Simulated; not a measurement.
How the smallest direct gap on the k points sampled of zinc-blende ZnTe moves with the method

No measured value is used here.

```
level (code)                   value (eV)
-----------------------------  ----------
LDA                         1.05
PBE                         1.28
r²SCAN                         ?
B3LYP (VWN-RPA form)        2.46
Hartree–Fock                8.48
```

Problem. Complete the blanks.

Solution. 
- r²SCAN, value (eV): 1.85

At these levels the smallest gap is indirect and lower: Hartree–Fock 8.21 eV. Computed values are for a static lattice. Spin–orbit coupling is included only where a level's name says +SOC; with heavier elements it mostly lowers gaps and can invert bands.  Values are at the measured cell. Cutoffs and k meshes differ between the levels. The program's density-functional and Hartree–Fock values are scalar-relativistic unless marked +SOC, with PAW data made under PBE.
